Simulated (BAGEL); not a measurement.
# C4H9NO (SMILES CCCC(N)=O): B3LYP/6-31G(d) (density fitting with cc-pvqz-jkfit, spherical functions)

What is the energy change on altering one bond length of C4H9NO at B3LYP/6-31G* (density fitting with cc-pvqz-jkfit, spherical functions)? 

The calculation is run with BAGEL 1.2.2.

## (1) The structure to begin with

The species is C4H9NO (15 atoms), meant as a singlet with charge 0. SMILES: `CCCC(N)=O`. The shape is that of a PBE0-D4/def2-TZVP optimisation. This is one conformer, not always the lowest.

Bond lengths: C1–C2 1.518 Å, C2–C3 1.518 Å, C3–C4 1.515 Å, C4–N5 1.357 Å, C4–O6 1.213 Å, C1–H7 1.094 Å, C1–H8 1.094 Å, C1–H9 1.092 Å, C2–H10 1.092 Å, C2–H11 1.095 Å, C3–H12 1.095 Å, C3–H13 1.097 Å, N5–H14 1.002 Å, N5–H15 1.005 Å. Some angles: C1–C2–C3 112.4°, C2–C3–C4 112.7°, C3–C4–N5 115.2°, C3–C4–O6 122.8°, N5–C4–O6 122.0°, C1–C2–H10 110.7°, C1–C2–H11 110.0°, C3–C2–H10 108.3°, C3–C2–H11 109.1°, C2–C1–H7 111.2°.

## (2) A single-point energy at B3LYP/6-31G(d) (density fitting with cc-pvqz-jkfit, spherical functions)

Input file input.json:

```json
{ "bagel" : [

{
  "title" : "molecule",
  "basis" : "6-31gs.json",
  "df_basis" : "cc-pvqz-jkfit",
  "angstrom" : true,
  "geometry" : [
    { "atom" : "C", "xyz" : [      -1.692570,      -1.444240,      -0.409880 ] },
    { "atom" : "C", "xyz" : [      -0.238020,      -1.042870,      -0.245130 ] },
    { "atom" : "C", "xyz" : [      -0.072520,       0.445540,       0.003810 ] },
    { "atom" : "C", "xyz" : [       1.380010,       0.874860,       0.030990 ] },
    { "atom" : "N", "xyz" : [       1.653430,       1.934920,       0.833390 ] },
    { "atom" : "O", "xyz" : [       2.238530,       0.329720,      -0.629630 ] },
    { "atom" : "H", "xyz" : [      -2.151090,      -0.927640,      -1.258100 ] },
    { "atom" : "H", "xyz" : [      -2.279980,      -1.200360,       0.480260 ] },
    { "atom" : "H", "xyz" : [      -1.789350,      -2.517810,      -0.585010 ] },
    { "atom" : "H", "xyz" : [       0.339030,      -1.309000,      -1.133270 ] },
    { "atom" : "H", "xyz" : [       0.212460,      -1.597420,       0.584240 ] },
    { "atom" : "H", "xyz" : [      -0.578100,       0.743700,       0.928650 ] },
    { "atom" : "H", "xyz" : [      -0.551890,       1.010860,      -0.805460 ] },
    { "atom" : "H", "xyz" : [       0.940930,       2.397700,       1.365480 ] },
    { "atom" : "H", "xyz" : [       2.589150,       2.302030,       0.839640 ] }
  ]
},

{ "title" : "ks", "xc_func" : "b3lyp" },

{ "title" : "print", "file" : "orbitals.molden", "orbitals" : true }

]}
```

The basis set 6-31G* is read from a file made from the Basis Set Exchange's data (not shown).

Started as:

```
$ BAGEL_NUM_THREADS=1 BAGEL input.json > input.out
```

Standard output:

```text
* using 1 threads per process

  ===============================================================
  ===============================================================

  *** Geometry ***

  { "atom" : "C", "xyz" : [     -3.198494,     -2.729218,     -0.774561 ] },
  { "atom" : "C", "xyz" : [     -0.449793,     -1.970739,     -0.463229 ] },
  { "atom" : "C", "xyz" : [     -0.137043,      0.841949,      0.007200 ] },
  { "atom" : "C", "xyz" : [      2.607841,      1.653246,      0.058563 ] },
  { "atom" : "N", "xyz" : [      3.124530,      3.656469,      1.574879 ] },
  { "atom" : "O", "xyz" : [      4.230209,      0.623080,     -1.189828 ] },
  { "atom" : "H", "xyz" : [     -4.064971,     -1.752986,     -2.377464 ] },
  { "atom" : "H", "xyz" : [     -4.308538,     -2.268352,      0.907560 ] },
  { "atom" : "H", "xyz" : [     -3.381381,     -4.757971,     -1.105509 ] },
  { "atom" : "H", "xyz" : [      0.640674,     -2.473651,     -2.141570 ] },
  { "atom" : "H", "xyz" : [      0.401491,     -3.018686,      1.104054 ] },
  { "atom" : "H", "xyz" : [     -1.092451,      1.405389,      1.754894 ] },
  { "atom" : "H", "xyz" : [     -1.042921,      1.910249,     -1.522099 ] },
  { "atom" : "H", "xyz" : [      1.778100,      4.530996,      2.580383 ] },
  { "atom" : "H", "xyz" : [      4.892784,      4.350206,      1.586690 ] },

  Number of auxiliary basis functions:     1095

  Since a DF basis is specified, we compute 2- and 3-index integrals:
    o Being stored without compression. Storage requirement is 0.091 GB

  Number of basis functions:      102
  Number of electrons      :       48

    * METHOD: MOLECULE                             1.54

  *** Kohn-Sham DFT ***

    * Removing 31607 points whose weight is below 1.00e-10
    * Grid points: 191983

  === Nuclear Repulsion ===
   239.8523558230

       - DIIS with orbital gradients will be used.

  === KS iteration (b3lyp / 6-31gs.json) ===
      0       -229.81956176          0.14377624           1.03
      1       -110.53890038          0.19186463           0.95
      2       -124.48907011          0.19793750           0.85
      3       -246.91298056          0.15168661           0.89
      4       -274.26262895          0.11403338           0.85
      5       -287.03176945          0.03092644           0.86
      6       -287.36342195          0.02457653           0.84
      7       -287.70744296          0.01326809           0.87
      8       -287.81478910          0.00573057           0.84
      9       -287.83225158          0.00174576           0.85
     10       -287.83446494          0.00030037           0.83
     11       -287.83449998          0.00022268           0.86
     12       -287.83453613          0.00001612           0.88
     13       -287.83453636          0.00000485           0.83
     14       -287.83453637          0.00000358           0.85
     15       -287.83453638          0.00000144           0.87
     16       -287.83453638          0.00000032           0.88
     17       -287.83453638          0.00000019           0.88
     18       -287.83453638          0.00000004           0.84
     19       -287.83453638          0.00000001           0.84
     20       -287.83453638          0.00000000           0.85
    * SCF iteration converged.

    * Permanent dipole moment:
           (    0.734824,    -0.847166,    -0.801596) a.u.

    * METHOD: KS                                  19.76

    * METHOD: PRINT                                0.02

  ===============================================================
```

Wall time 22 s (1 thread of Arm Neoverse V2, shared host); peak memory 0.89 GiB.

## (3) The distorted shape

Input file input.json:

```json
{ "bagel" : [

{
  "title" : "molecule",
  "basis" : "6-31gs.json",
  "df_basis" : "cc-pvqz-jkfit",
  "angstrom" : true,
  "geometry" : [
    { "atom" : "C", "xyz" : [   -2.154202,   -1.231340,    0.300619 ] },
    { "atom" : "C", "xyz" : [   -0.699652,   -0.829970,    0.465369 ] },
    { "atom" : "C", "xyz" : [   -0.534152,    0.658440,    0.714309 ] },
    { "atom" : "C", "xyz" : [    0.918378,    1.087760,    0.741489 ] },
    { "atom" : "N", "xyz" : [    1.191798,    2.147820,    1.543889 ] },
    { "atom" : "O", "xyz" : [    1.776898,    0.542620,    0.080869 ] },
    { "atom" : "H", "xyz" : [   -2.612722,   -0.714740,   -0.547601 ] },
    { "atom" : "H", "xyz" : [   -2.741612,   -0.987460,    1.190759 ] },
    { "atom" : "H", "xyz" : [   -2.250982,   -2.304910,    0.125489 ] },
    { "atom" : "H", "xyz" : [    0.339030,   -1.309000,   -1.133270 ] },
    { "atom" : "H", "xyz" : [   -0.249172,   -1.384520,    1.294739 ] },
    { "atom" : "H", "xyz" : [   -1.039732,    0.956600,    1.639149 ] },
    { "atom" : "H", "xyz" : [   -1.013522,    1.223760,   -0.094961 ] },
    { "atom" : "H", "xyz" : [    0.479298,    2.610600,    2.075979 ] },
    { "atom" : "H", "xyz" : [    2.127518,    2.514930,    1.550139 ] }
  ]
},
{
  "title" : "ks",
  "xc_func" : "b3lyp"
},
{
  "title" : "print",
  "file" : "orbitals.molden",
  "orbitals" : true
}

]}
```

The basis set 6-31G* is read from a file made from the Basis Set Exchange's data (not shown).

Started as:

```
$ BAGEL_NUM_THREADS=1 BAGEL input.json > input.out
```

Standard output:

```text
* using 1 threads per process

  ===============================================================
  ===============================================================

  *** Geometry ***

  { "atom" : "C", "xyz" : [     -4.070852,     -2.326895,      0.568088 ] },
  { "atom" : "C", "xyz" : [     -1.322151,     -1.568416,      0.879420 ] },
  { "atom" : "C", "xyz" : [     -1.009401,      1.244271,      1.349848 ] },
  { "atom" : "C", "xyz" : [      1.735483,      2.055568,      1.401211 ] },
  { "atom" : "N", "xyz" : [      2.252172,      4.058792,      2.917527 ] },
  { "atom" : "O", "xyz" : [      3.357851,      1.025403,      0.152820 ] },
  { "atom" : "H", "xyz" : [     -4.937329,     -1.350663,     -1.034816 ] },
  { "atom" : "H", "xyz" : [     -5.180896,     -1.866029,      2.250208 ] },
  { "atom" : "H", "xyz" : [     -4.253739,     -4.355649,      0.237140 ] },
  { "atom" : "H", "xyz" : [      0.640674,     -2.473651,     -2.141570 ] },
  { "atom" : "H", "xyz" : [     -0.470867,     -2.616364,      2.446702 ] },
  { "atom" : "H", "xyz" : [     -1.964809,      1.807712,      3.097543 ] },
  { "atom" : "H", "xyz" : [     -1.915279,      2.312571,     -0.179450 ] },
  { "atom" : "H", "xyz" : [      0.905742,      4.933319,      3.923032 ] },
  { "atom" : "H", "xyz" : [      4.020426,      4.752529,      2.929338 ] },

  Number of auxiliary basis functions:     1095

  Since a DF basis is specified, we compute 2- and 3-index integrals:
    o Being stored without compression. Storage requirement is 0.091 GB

  Number of basis functions:      102
  Number of electrons      :       48

    * METHOD: MOLECULE                             1.50

  *** Kohn-Sham DFT ***

    * Removing 30732 points whose weight is below 1.00e-10
    * Grid points: 192858

  === Nuclear Repulsion ===
   237.2294722924

       - DIIS with orbital gradients will be used.

  === KS iteration (b3lyp / 6-31gs.json) ===
      0       -229.89842629          0.14337308           0.96
      1       -114.99440134          0.17911131           0.84
      2       -126.22198891          0.20108780           0.87
      3       -256.81167620          0.13613297           0.86
      4       -278.95469515          0.08261164           0.83
      5       -269.94218412          0.11482323           0.87
      6       -287.48105953          0.01566906           0.84
      7       -287.58523721          0.01175194           0.87
      8       -287.68976485          0.00540790           0.85
      9       -287.70969796          0.00134127           0.85
     10       -287.71078008          0.00047773           0.84
     11       -287.71093745          0.00015476           0.83
     12       -287.71094424          0.00011991           0.84
     13       -287.71095508          0.00002816           0.83
     14       -287.71095560          0.00000810           0.82
     15       -287.71095564          0.00000452           0.83
     16       -287.71095565          0.00000180           0.86
     17       -287.71095565          0.00000043           0.87
     18       -287.71095565          0.00000021           0.87
     19       -287.71095565          0.00000009           0.87
     20       -287.71095565          0.00000004           0.87
     21       -287.71095565          0.00000002           0.85
     22       -287.71095565          0.00000000           0.84
    * SCF iteration converged.

    * Permanent dipole moment:
           (    0.960281,    -0.984779,    -1.105764) a.u.

    * METHOD: KS                                  21.16

    * METHOD: PRINT                                0.02

  ===============================================================
```

It took 23 s on 1 thread of Arm Neoverse V2, shared host; peak memory 0.9 GiB.

## (4) Summary of results

Level: B3LYP/6-31G* (density fitting with cc-pvqz-jkfit, spherical functions).

```
                                                          quantity          value
                                         first shape: total energy  -287.83454 Eh
                                        first shape: dipole moment         3.50 D
                                          first shape: HOMO energy       -6.58 eV
                                          first shape: LUMO energy        1.08 eV
                                        first shape: HOMO–LUMO gap        7.66 eV
                                     distorted shape: total energy  -287.71096 Eh
                                    distorted shape: dipole moment         4.49 D
                                      distorted shape: HOMO energy       -6.33 eV
                                      distorted shape: LUMO energy       -1.01 eV
                                    distorted shape: HOMO–LUMO gap        5.32 eV
energy change with the C2–H10 bond stretched from 1.092 to 1.966 Å       3.363 eV
```

**Reading.** With the C2–H10 bond stretched from 1.092 to 1.966 Å the energy rises by 3.36 eV (324 kJ/mol). The first shape isn't relaxed at this level, so the change isn't measured from a minimum. A restricted reference can't describe the breaking bond well at this length.
